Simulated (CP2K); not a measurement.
# C2HClF2 (SMILES FC(F)=CCl): PBE0/TZV2P-MOLOPT-PBE0-GTH (core potential)

Aim: the energy change on altering one bond length of C2HClF2 at PBE0/TZV2P-MOLOPT-PBE0-GTH (core potential), from 2 runs. 

Program for the calculation: CP2K 2026.2.

**1. The structure to begin with**

The species is C2HClF2 (6 atoms), meant as a singlet with charge 0. As SMILES, `FC(F)=CCl`. The coordinates come from a PBE0-D4/def2-TZVP relaxation.

Bond lengths: F1–C2 1.312 Å, C2–F3 1.305 Å, C2–C4 1.321 Å, C4–Cl5 1.706 Å, C4–H6 1.079 Å. Angles: F1–C2–F3 111.1°, F1–C2–C4 123.1°, F3–C2–C4 125.8°, C2–C4–Cl5 122.3°, C2–C4–H6 120.1°, Cl5–C4–H6 117.5°.

**2. The energy at PBE0/TZV2P-MOLOPT-PBE0-GTH (core potential)**

Contents of mol.inp:

```
&GLOBAL
    PROJECT mol
    RUN_TYPE ENERGY
    PRINT_LEVEL MEDIUM
&END
&FORCE_EVAL
    METHOD QS
    &DFT
        BASIS_SET_FILE_NAME BASIS_MOLOPT_UZH
        BASIS_SET_FILE_NAME BASIS_ADMM_UZH
        POTENTIAL_FILE_NAME POTENTIAL_UZH
        CHARGE 0
        MULTIPLICITY 1
        &QS
            METHOD GPW
            EPS_DEFAULT 1.0E-10
        &END
        # plane-wave cutoff in Ry
        &MGRID
            CUTOFF 400
            REL_CUTOFF 50
            NGRIDS 4
        &END
        &POISSON
            PERIODIC NONE
            POISSON_SOLVER MULTIPOLE
        &END
        &SCF
            SCF_GUESS ATOMIC
            EPS_SCF 1.0E-06
            MAX_SCF 40
            &OT ON
                MINIMIZER DIIS
                PRECONDITIONER FULL_ALL
            &END
            &OUTER_SCF
                EPS_SCF 1.0E-06
                MAX_SCF 8
            &END
        &END
        &XC
            &XC_FUNCTIONAL
                &PBE
                    SCALE_X 0.75
                    SCALE_C 1.0
                &END
            &END
            &HF
                FRACTION 0.25
                &SCREENING
                    EPS_SCHWARZ 1.0E-09
                    SCREEN_ON_INITIAL_P F
                &END
                &INTERACTION_POTENTIAL
                    POTENTIAL_TYPE COULOMB
                &END
                &MEMORY
                    MAX_MEMORY 1050
                &END
            &END
        &END
        &AUXILIARY_DENSITY_MATRIX_METHOD
            ADMM_TYPE ADMMS
            EXCH_CORRECTION_FUNC PBEX
        &END
        # extra output
        &PRINT
            &MOMENTS
                PERIODIC F
                REFERENCE COM
                MAX_MOMENT 1
            &END
            &MO_CUBES
                NLUMO 3
                NHOMO -1
                WRITE_CUBE F
            &END
            &HIRSHFELD OFF
            &END
        &END
    &END
    &SUBSYS
        # vacuum box
        &CELL
            ABC [angstrom] 8.9 10.1 9.9
            PERIODIC NONE
        &END
        &COORD
            SCALED T
            F    0.60898989   0.42870594   0.64616869
            C    0.53782584   0.45327822   0.53286869
            F    0.52938315   0.34729604   0.45780808
            C    0.48321798   0.57099802   0.50186667
            Cl   0.39101011   0.60066733   0.35383131
            H    0.49608989   0.65270396   0.57111111
        &END
        &KIND F
            BASIS_SET ORB TZV2P-MOLOPT-PBE0-GTH-q7
            BASIS_SET AUX_FIT admm-tzp-q7
            POTENTIAL GTH-PBE0-q7
        &END
        &KIND C
            BASIS_SET ORB TZV2P-MOLOPT-PBE0-GTH-q4
            BASIS_SET AUX_FIT admm-tzp-q4
            POTENTIAL GTH-PBE0-q4
        &END
        &KIND Cl
            BASIS_SET ORB TZV2P-MOLOPT-PBE0-GTH-q7
            BASIS_SET AUX_FIT admm-tzp-q7
            POTENTIAL GTH-PBE0-q7
        &END
        &KIND H
            BASIS_SET ORB TZV2P-MOLOPT-PBE0-GTH-q1
            BASIS_SET AUX_FIT admm-tzp-q1
            POTENTIAL GTH-PBE0-q1
        &END
    &END
&END
```

Launch:

```
$ OMP_NUM_THREADS=1 cp2k.psmp -i mol.inp > mol.out 2>&1
```

The log of the run:

```text
CP2K| version string:                                       CP2K version 2026.2
[...]
 GLOBAL| Method name                                                        CP2K
[...]
 GLOBAL| Run type                                                         ENERGY
[...]
 DFT| Spin restricted Kohn-Sham (RKS) calculation                            RKS
 DFT| Multiplicity                                                             1
[...]
 DFT| Charge                                                                   0
[...]
 FUNCTIONAL| PBE:
 QS| Method:                                                                 GPW
[...]
 QS| Density cutoff [a.u.]:                                                200.0
[...]
 QS| Relative density cutoff [a.u.]:                                        25.0
[...]
                             - Atoms:                                          6
[...]
                             - Spherical basis functions:                    159
[...]
 Number of electrons:                                                         30
[...]
     1 OT DIIS     0.15E+00    3.8     0.12001674       -72.3300491586 -7.23E+01
[...]
    26 OT DIIS     0.15E+00    2.0     0.00000052       -75.3196448485 -9.67E-11
  *** SCF run converged in    26 steps ***
[...]
  Overlap energy of the core charge distribution:               0.00000186778182
  Self energy of the core charge distribution:               -192.60463321378964
  Core Hamiltonian energy:                                     52.82906220753087
  Hartree energy:                                              80.44384142811235
  Exchange-correlation energy:                                -12.30322243723665
  Hartree-Fock Exchange energy:                                -3.68469470085932
  Total energy:                                               -75.31964484846057
[...]
                     Mulliken Population Analysis
 #  Atom  Element  Kind  Atomic population                           Net charge
       1     F        1          7.206882                             -0.206882
       2     C        2          3.542704                              0.457296
       3     F        1          7.196848                             -0.196848
       4     C        2          3.935059                              0.064941
       5     Cl       3          7.212738                             -0.212738
       6     H        4          0.905769                              0.094231
 # Total charge                             30.000000                 -0.000000
[...]
  Dipole moment [Debye]
    X=  0.1644622E+00 Y=  0.6893436E+00 Z=  0.6994378E+00  Total=      0.9957187
[...]
 WARNING : did not converge in ot_eigensolver
 number of iterations          299  exceeded maximum
 current gradient / target gradient   9.1057700967773743E-004  /    1.0000000000000001E-005
[...]
 HOMO - LUMO gap [eV] :    7.610457
 ENERGY| Total FORCE_EVAL ( QS ) energy [hartree]            -75.319644848460570
[...]
```

Run time: 58 s. Hardware: 1 thread of Arm Neoverse V1, shared host; peak memory 0.83 GiB.

**3. The distorted shape at the same level**

Contents of molecule.xyz:

```xyz
6

F      0.973904    -0.988707     1.388073
C      0.340544    -0.740527     0.266403
F      0.265404    -1.810947    -0.476697
C     -0.218360     0.626770    -0.086550
Cl    -1.039010     0.926430    -1.552100
H     -0.103800     1.452000     0.598970
```

Contents of calc.inp:

```
&GLOBAL
  PROJECT calc
  RUN_TYPE ENERGY
  PRINT_LEVEL MEDIUM
&END GLOBAL
&FORCE_EVAL
  METHOD QS
  &DFT
    BASIS_SET_FILE_NAME BASIS_MOLOPT_UZH
    BASIS_SET_FILE_NAME BASIS_ADMM_UZH
    POTENTIAL_FILE_NAME POTENTIAL_UZH
    CHARGE 0
    MULTIPLICITY 1
    &QS
      METHOD GPW
      EPS_DEFAULT 1.0E-10
    &END QS
    &MGRID
      CUTOFF 400
      REL_CUTOFF 50
      NGRIDS 4
    &END MGRID
    &POISSON
      PERIODIC NONE
      POISSON_SOLVER MULTIPOLE
    &END POISSON
    &SCF
      SCF_GUESS ATOMIC
      EPS_SCF 1.0E-06
      MAX_SCF 150
      ADDED_MOS 5
      &DIAGONALIZATION
        ALGORITHM STANDARD
      &END DIAGONALIZATION
      &MIXING
        METHOD DIRECT_P_MIXING
        ALPHA 0.4
      &END MIXING
    &END SCF
    &XC
      &XC_FUNCTIONAL
        &PBE
          SCALE_X 0.75
          SCALE_C 1.0
        &END PBE
      &END XC_FUNCTIONAL
      ! exact exchange
      &HF
        FRACTION 0.25
        &SCREENING
          EPS_SCHWARZ 1.0E-09
          SCREEN_ON_INITIAL_P F
        &END SCREENING
        &INTERACTION_POTENTIAL
          POTENTIAL_TYPE COULOMB
        &END INTERACTION_POTENTIAL
        &MEMORY
          MAX_MEMORY 1050
        &END MEMORY
      &END HF
    &END XC
    &AUXILIARY_DENSITY_MATRIX_METHOD
      ADMM_TYPE ADMMS
      EXCH_CORRECTION_FUNC PBEX
    &END AUXILIARY_DENSITY_MATRIX_METHOD
    &PRINT
      &MOMENTS
        PERIODIC F
        REFERENCE COM
        MAX_MOMENT 1
      &END MOMENTS
      &MO ON
        ENERGIES T
        OCCUPATION_NUMBERS T
        NDIGITS 6
        &EACH
          QS_SCF 0
        &END EACH
        ADD_LAST NUMERIC
      &END MO
      &HIRSHFELD OFF
      &END HIRSHFELD
    &END PRINT
  &END DFT
  ! atoms, cell and kinds
  &SUBSYS
    ! box in angstrom
    &CELL
      ABC [angstrom] 9 10.3 9.9
      PERIODIC NONE
    &END CELL
    &TOPOLOGY
      COORD_FILE_NAME molecule.xyz
      COORD_FILE_FORMAT XYZ
      &CENTER_COORDINATES
      &END CENTER_COORDINATES
    &END TOPOLOGY
    &KIND F
      BASIS_SET ORB TZV2P-MOLOPT-PBE0-GTH-q7
      BASIS_SET AUX_FIT admm-tzp-q7
      POTENTIAL GTH-PBE0-q7
    &END KIND
    &KIND C
      BASIS_SET ORB TZV2P-MOLOPT-PBE0-GTH-q4
      BASIS_SET AUX_FIT admm-tzp-q4
      POTENTIAL GTH-PBE0-q4
    &END KIND
    &KIND Cl
      BASIS_SET ORB TZV2P-MOLOPT-PBE0-GTH-q7
      BASIS_SET AUX_FIT admm-tzp-q7
      POTENTIAL GTH-PBE0-q7
    &END KIND
    &KIND H
      BASIS_SET ORB TZV2P-MOLOPT-PBE0-GTH-q1
      BASIS_SET AUX_FIT admm-tzp-q1
      POTENTIAL GTH-PBE0-q1
    &END KIND
  &END SUBSYS
&END FORCE_EVAL
```

Launch:

```
$ OMP_NUM_THREADS=1 cp2k.psmp -i calc.inp > calc.out 2>&1
```

The log of the run:

```text
CP2K| version string:                                       CP2K version 2026.2
[...]
 GLOBAL| Method name                                                        CP2K
[...]
 GLOBAL| Run type                                                         ENERGY
[...]
 DFT| Spin restricted Kohn-Sham (RKS) calculation                            RKS
 DFT| Multiplicity                                                             1
[...]
 DFT| Charge                                                                   0
[...]
 FUNCTIONAL| PBE:
 QS| Method:                                                                 GPW
[...]
 QS| Density cutoff [a.u.]:                                                200.0
[...]
 QS| Relative density cutoff [a.u.]:                                        25.0
[...]
                             - Atoms:                                          6
[...]
                             - Spherical basis functions:                    159
[...]
 Number of electrons:                                                         30
[...]
     1 P_Mix/Diag. 0.40E+00    3.9     2.07135649       -72.3098966432 -7.23E+01
[...]
    17 DIIS/Diag.  0.12E-05    2.2     0.00000038       -75.2878688968 -4.50E-12
  *** SCF run converged in    17 steps ***
[...]
  Overlap energy of the core charge distribution:               0.00000051771568
  Self energy of the core charge distribution:               -192.60463321378964
  Core Hamiltonian energy:                                     52.43106560903635
  Hartree energy:                                              80.75218884315908
  Exchange-correlation energy:                                -12.21570230072866
  Hartree-Fock Exchange energy:                                -3.65078835217302
  Total energy:                                               -75.28786889678022
[...]
                     Mulliken Population Analysis
 #  Atom  Element  Kind  Atomic population                           Net charge
       1     F        1          7.181256                             -0.181256
       2     C        2          3.583552                              0.416448
       3     F        1          7.172969                             -0.172969
       4     C        2          3.979769                              0.020231
       5     Cl       3          7.188607                             -0.188607
       6     H        4          0.893848                              0.106152
 # Total charge                             30.000000                 -0.000000
[...]
  Dipole moment [Debye]
    X=  0.2230020E+00 Y=  0.4567773E+00 Z=  0.6888303E+00  Total=      0.8560740
 ENERGY| Total FORCE_EVAL ( QS ) energy [hartree]            -75.287868896780225
[...]
```

Run time: 41 s. Hardware: 1 thread of Arm Neoverse V1, shared host; peak memory 0.91 GiB.

**4. What came out**

At PBE0/TZV2P-MOLOPT-PBE0-GTH (core potential):

| quantity | value |
| --- | --- |
| first shape: total energy | -75.31964 Eh |
| first shape: dipole moment | 1.00 D |
| first shape: HOMO energy | -7.43 eV |
| first shape: LUMO energy | 0.18 eV |
| first shape: HOMO–LUMO gap | 7.61 eV |
| distorted shape: total energy | -75.28787 Eh |
| distorted shape: dipole moment | 0.86 D |
| distorted shape: HOMO energy | -6.82 eV |
| distorted shape: LUMO energy | -0.84 eV |
| distorted shape: HOMO–LUMO gap | 5.98 eV |
| energy change with the C2–C4 bond stretched from 1.321 to 1.519 Å | 0.865 eV |

What this shows: With the C2–C4 bond stretched from 1.321 to 1.519 Å the energy rises by 0.86 eV (19.9 kcal/mol).
